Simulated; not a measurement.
`CCCCCC(C)C` + NH₃ → `CCCCN` + `CC(C)C`  (substitution at a C–C bond)

Isolated molecules relaxed with PBE0-D4/def2-TZVP; ΔE leaves out vibrations. CBS: MP2 limit from def2 TZ/QZ plus the TZ coupled-cluster correction, frozen cores. This one scheme is used for every species. DFT in def2-TZVPP. One conformer a species, not always the lowest.

`CCCCCC(C)C`:

Cartesian coordinates in Å:
```
C 0.238 3.177 2.012
C -0.720 2.350 1.172
C -0.020 1.274 0.357
C -0.978 0.439 -0.476
C -0.300 -0.578 -1.385
C 0.570 -1.625 -0.690
C -0.213 -2.434 0.334
C 1.208 -2.541 -1.723
H 0.976 3.684 1.383
H -0.288 3.942 2.588
H 0.786 2.548 2.719
H -1.280 3.006 0.496
H -1.467 1.879 1.822
H 0.722 1.743 -0.302
H 0.548 0.629 1.037
H -1.689 -0.066 0.188
H -1.583 1.110 -1.097
H -1.068 -1.102 -1.968
H 0.320 -0.043 -2.115
H 1.379 -1.103 -0.164
H -0.607 -1.809 1.138
H -1.060 -2.941 -0.140
H 0.418 -3.200 0.791
H 1.873 -3.270 -1.253
H 0.442 -3.097 -2.274
H 1.794 -1.973 -2.452
```

NH₃:

Cartesian coordinates in Å:
```
N -0.101 0.033 0.261
H 0.600 0.729 0.038
H 0.332 -0.874 0.136
H -0.831 0.112 -0.435
```

`CCCCN`:

Cartesian coordinates in Å:
```
C -1.386 -1.278 -0.321
C -0.069 -0.821 -0.925
C 0.949 -0.351 0.107
C 0.512 0.851 0.929
N 0.201 1.986 0.072
H -1.913 -0.452 0.161
H -1.230 -2.060 0.429
H -2.051 -1.683 -1.088
H -0.259 -0.009 -1.632
H 0.373 -1.642 -1.499
H 1.890 -0.105 -0.401
H 1.183 -1.171 0.796
H -0.393 0.602 1.492
H 1.292 1.064 1.677
H -0.134 2.769 0.618
H 1.034 2.299 -0.413
```

`CC(C)C`:

Cartesian coordinates in Å:
```
C 1.271 -0.550 0.428
C -0.157 -0.367 -0.067
C -0.183 0.401 -1.380
C -1.013 0.323 0.985
H 1.300 -1.127 1.356
H 1.885 -1.071 -0.311
H 1.738 0.420 0.624
H -0.582 -1.362 -0.249
H 0.233 1.405 -1.249
H -1.204 0.512 -1.757
H 0.406 -0.105 -2.150
H -2.047 0.432 0.648
H -0.626 1.325 1.199
H -1.022 -0.237 1.923
```

```csv
level,ΔE (kJ/mol)
PBE-D4,30.4
CCSD/def2-TZVPP,33.4
```

Q: What does CCSD(T)/CBS give? (Best estimate.)

A: the program gave: +37.4 kJ/mol. The listed levels differ from it by -7.0, -4.0 kJ/mol.

Largest T1 diagnostic among the species: 0.009.

In def2-TZVPP, CCSD(T) changes the Hartree–Fock value by +15.3 kJ/mol (the triples alone add +2.0 kJ/mol) and MP2 changes it by +18.8 kJ/mol. The D4 term adds +7.4 kJ/mol with B3LYP and +5.0 kJ/mol with PBE0; it sums over pairs of atoms, weighted by their polarisabilities, and B3LYP, whose exchange is more repulsive, gets the larger term.

B3LYP here is the variant with VWN-RPA as its local correlation; programs differ in this.

CCSD(T)/CBS has its own doubt, a few kJ/mol and more with outer-core shells, so smaller differences from it don't rank the levels.

Wall-clock times of runs on species here (4 to 26 atoms): PBE-D4/def2-TZVPP single point (4 runs), 1.1 to 6 s each on 2 to 6 threads, plus one NVIDIA H100 GPU for one of the runs; PBE0-D4/def2-TZVPP single point (4 runs), 0.46 to 8 s each on 2 to 6 threads, plus one NVIDIA H100 GPU for one of the runs; PBE0-D4/def2-TZVP relaxation (4 runs), 2.4 to 36 s each on 2 to 6 threads, plus one NVIDIA H100 GPU for one of the runs; CCSD(T)/def2-TZVPP single point (4 runs), 1.6 s to 2.9 min each on 2 to 6 threads, plus one NVIDIA H100 GPU for one of the runs; PBE0-D4/def2-TZVP vibrational analysis (2 runs), 7.5 to 83 s each on 2 to 4 threads. They ran on AMD EPYC 7R13 or Intel Xeon 6975P-C (where recorded). Some hosts and some GPUs were shared with other jobs. The program was a development build.
